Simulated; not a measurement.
Relaxation of BN (multiplicity 1; pre-relaxed with r2SCANh/def2-TZVP). Method: frozen-core CCSD(T)/def2-TZVP, restricted.

Input:
```yaml
crystal:
  periodic: [false, false, false]
  atoms:
    - { symbol: B, position_ang: [0.660522, 0.001387, 0.003236] }
    - { symbol: N, position_ang: [-0.660522, -0.001387, -0.003236] }
basis:
  gaussian: { orbitals: def2-TZVP }
correlation:
  method: ccsd_t
scf:
  omitted_lower_state_checks: [cluster_reference, increment]
magnetization:
  spin_polarized: false
relax:
  f_tol: 0.004
  max_steps: 150
  escape_saddle: false
```

Output:

```
[...]
these checks for a lower state are left out or cut short: starts, cluster_reference, orbital_swaps, neighbouring_geometries, increment
integrals: 0.03 GiB planned
430 factors; integrals over basis functions are off by at most 3.4e-4 eV
mean field: 0.07 GiB planned
mean field -2147.23582873 eV, -78.9094612571 hartree, gradient 1.0e-6 eV, S^2 0.000000; 0 other end points of the search recorded, 0 dependent functions left out; unrestricted orbitals would lower it
2 core orbitals not correlated
reference -2147.23582873 eV, -78.9094612571 hartree; 4, 4 occupied and 56, 56 virtual orbitals, 430 factors
densities: 0.14 GiB planned
second order -6.37412012 eV of doubles, -0.00000000 eV of singles
coupled cluster: 0.11 GiB planned
cycle   1  -6.76547794 eV  change   -3.9e-1 eV  update   1.7e-1  0.02 s
cycle   2  -7.26771586 eV  change   -5.0e-1 eV  update   9.3e-2  0.01 s
cycle   3  -7.47852750 eV  change   -2.1e-1 eV  update   1.1e-1  0.01 s
cycle   4  -7.59261727 eV  change   -1.1e-1 eV  update   1.1e-1  0.01 s
cycle   5  -7.58519039 eV  change    7.4e-3 eV  update   1.1e-1  0.01 s
cycle   6  -7.58127689 eV  change    3.9e-3 eV  update   1.1e-1  0.01 s
cycle   7  -7.76230127 eV  change   -1.8e-1 eV  update   1.1e-1  0.01 s
cycle   8  -7.47316492 eV  change    2.9e-1 eV  update   1.0e-1  0.01 s
cycle   9  -7.39457449 eV  change    7.9e-2 eV  update   1.0e-1  0.01 s
cycle  10  -6.04556112 eV  change     1.3e0 eV  update   1.0e-1  0.01 s
cycle  11  -5.70806450 eV  change    3.4e-1 eV  update   3.8e-1  0.01 s
cycle  12  -6.07837986 eV  change   -3.7e-1 eV  update   5.6e-1  0.01 s
cycle  13  -5.17754345 eV  change    9.0e-1 eV  update   3.2e-1  0.01 s
cycle  14  -5.81060534 eV  change   -6.3e-1 eV  update   8.5e-1  0.01 s
cycle  15  -6.31015532 eV  change   -5.0e-1 eV  update   4.6e-1  0.01 s
cycle  16  -6.85761121 eV  change   -5.5e-1 eV  update   2.1e-1  0.01 s
cycle  17  -6.81229151 eV  change    4.5e-2 eV  update   5.0e-2  0.01 s
cycle  18  -6.50263823 eV  change    3.1e-1 eV  update   5.7e-2  0.01 s
cycle  19  -6.55367743 eV  change   -5.1e-2 eV  update   1.3e-1  0.01 s
cycle  20  -6.49986377 eV  change    5.4e-2 eV  update   1.0e-1  0.02 s
cycle  21  -6.52511201 eV  change   -2.5e-2 eV  update   7.9e-2  0.01 s
cycle  22  -6.50120292 eV  change    2.4e-2 eV  update   6.8e-2  0.01 s
cycle  23  -6.48667088 eV  change    1.5e-2 eV  update   7.3e-2  0.01 s
cycle  24  -6.65940073 eV  change   -1.7e-1 eV  update   7.4e-2  0.02 s
cycle  25  -6.71428269 eV  change   -5.5e-2 eV  update   2.5e-2  0.02 s
cycle  26  -6.72566160 eV  change   -1.1e-2 eV  update   1.7e-2  0.01 s
cycle  27  -6.73833764 eV  change   -1.3e-2 eV  update   1.3e-2  0.01 s
cycle  28  -6.75503443 eV  change   -1.7e-2 eV  update   9.0e-3  0.01 s
cycle  29  -6.77148230 eV  change   -1.6e-2 eV  update   5.4e-3  0.01 s
cycle  30  -6.76892315 eV  change    2.6e-3 eV  update   2.9e-3  0.01 s
cycle  31  -6.76687490 eV  change    2.0e-3 eV  update   1.7e-3  0.01 s
cycle  32  -6.76864500 eV  change   -1.8e-3 eV  update   8.6e-4  0.01 s
cycle  33  -6.76907533 eV  change   -4.3e-4 eV  update   5.1e-4  0.02 s
cycle  34  -6.76883460 eV  change    2.4e-4 eV  update   3.4e-4  0.01 s
cycle  35  -6.76796605 eV  change    8.7e-4 eV  update   2.6e-4  0.01 s
cycle  36  -6.76776534 eV  change    2.0e-4 eV  update   8.4e-5  0.01 s
cycle  37  -6.76761032 eV  change    1.6e-4 eV  update   4.9e-5  0.01 s
cycle  38  -6.76750624 eV  change    1.0e-4 eV  update   2.4e-5  0.01 s
cycle  39  -6.76753263 eV  change   -2.6e-5 eV  update   1.3e-5  0.01 s
cycle  40  -6.76752117 eV  change    1.1e-5 eV  update   6.5e-6  0.01 s
cycle  41  -6.76751864 eV  change    2.5e-6 eV  update   3.7e-6  0.01 s
cycle  42  -6.76752360 eV  change   -5.0e-6 eV  update   2.1e-6  0.01 s
cycle  43  -6.76751952 eV  change    4.1e-6 eV  update   1.6e-6  0.01 s
cycle  44  -6.76751859 eV  change    9.3e-7 eV  update   9.0e-7  0.01 s
cycle  45  -6.76751772 eV  change    8.7e-7 eV  update   4.8e-7  0.01 s
cycle  46  -6.76751735 eV  change    3.7e-7 eV  update   2.3e-7  0.01 s
perturbative tasks: 0 of 84
perturbative tasks: 64 of 84
perturbative correction -0.74272229 eV, -0.0272945409 hartree
the calculation of the forces begins
WARN: the results are in doubt because the forces depend on a large response of the orbitals (multiplier 1.315) and may be wrong
relax step  56: F+E_penalty+E_count = -2154.74606837 eV  Δ(F+E_penalty+E_count) = +7.010e0 eV  max|allowed force component| = 1.316e1 eV/Å  Δτ_max = 0.0000 Å  (28 SCF iters, rejected (line search))
Unfinished report: …
this run last wrote the structure of step 34 to last_step.txt
Error: geometry relaxation stalled after 56 steps at max|allowed force component| = 1.41e2 eV/Å: a line search along the steepest descent rejected every trial down to a displacement of 9.8e-6 Å, where the energy changed by +7.01e0 eV against the -2.76e-3 eV the forces predict — the energy disagrees with the forces at that scale, which further steps cannot mend; in a Gaussian basis set `accuracy: high`, else tighten `scf.convergence` (under a hybrid functional on plane waves `scf.exx.energy_threshold` too), narrow the smearing (`scf.occupations.width`), refine the k-mesh (`kpoints`) and, where the input allows it, the basis (`basis.ecutwfc`)
```

The run did not converge; its last values are not results. Cause: geometry relaxation stalled after 56 steps at max|allowed force component| = 1.41e2 eV/Å: a line search along the steepest descent rejected every trial down to a displacement of 9.8e-6 Å, where the energy changed by +7.01e0 eV against the -2.76e-3 eV the ….
